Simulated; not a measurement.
System: C₂H₇BO₃, net charge 0, singlet state. 
Geometry from a B3LYP-D3(BJ)/def2-TZVP optimisation:
SMILES: B(OC)(OC)O
```xyz
13

C      2.1424     0.5673    -0.2405
O      0.7229     0.6135    -0.3370
B     -0.0444    -0.3657     0.2195
O      0.5424    -1.4139     0.8832
O     -1.4063    -0.3131     0.1220
C     -2.0446     0.7607    -0.5598
H      2.5315     1.4450    -0.7538
H      2.5379    -0.3337    -0.7130
H      2.4648     0.5847     0.8022
H     -0.1091    -2.0327     1.2268
H     -1.8084     1.7180    -0.0910
H     -3.1180     0.5873    -0.5064
H     -1.7353     0.7997    -1.6061
```
Charge 0, spin multiplicity 1.


Property: enthalpy of formation at 298 K (from the atomisation energy, B3LYP-D3(BJ)/def2-TZVP harmonic zero-point and thermal terms from the program, and the atoms' enthalpies of formation in the G2/97 table, which holds older values for B and Si; no spin-orbit terms, and no core term in the frozen-core levels), in kcal/mol. Correlated levels leave the core frozen unless marked. UHF or UKS for open shells. No spin-orbit coupling. Non-relativistic. The coupled-cluster limit lacks core correlation, which all-electron functionals hold. CBS marks a two-point X^-3 extrapolation of the correlation energy; Hartree-Fock from the larger set.

```
level                           program  enthalpy of formation at 298 K (kcal/mol)
-----------------------  --------------  -----------------------------------------
HF/6-31G                        unnamed                                      208.4
HF/cc-pVDZ                      unnamed                                      146.9
B3LYP-D4/def2-TZVPD     unnamed + dftd4                                     -219.2
PBE0/def2-TZVP                  unnamed                                     -215.6
r2SCANh-D4/def2-TZVPD   unnamed + dftd4                                     -214.7
HSE06-D3(BJ)/def2-TZVPD  unnamed + dftd3                                     -220.2
CAM-B3LYP/def2-TZVPD            unnamed                                     -224.8
```

### Question
What does CCSD(T)/CBS(cc-pVTZ,cc-pVQZ) give?

### Answer
-220.7 kcal/mol, so CAM-B3LYP/def2-TZVPD differs from it by -4.1 kcal/mol.
